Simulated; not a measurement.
# hcp Cd

The numbers are results of PBE (PAW), not measurements.

Run with plane-wave cutoff 500 eV, 5×5×5 k mesh, Fermi–Dirac smearing 0.1 eV, cell of 36 sites, scalar-relativistic PAW data made under PBE.

Cell: relaxed at this level.

- vacancy formation energy: 0.28 eV
- vacancy formation energy before relaxation: 0.42 eV

Note: energies are extrapolated to zero smearing, and mesh and cell size move such values by some hundredths of an eV or more.

The computed numbers hold no vibrational or temperature effects.

Cost on a shared machine: about 70 core-minutes (a rough figure).
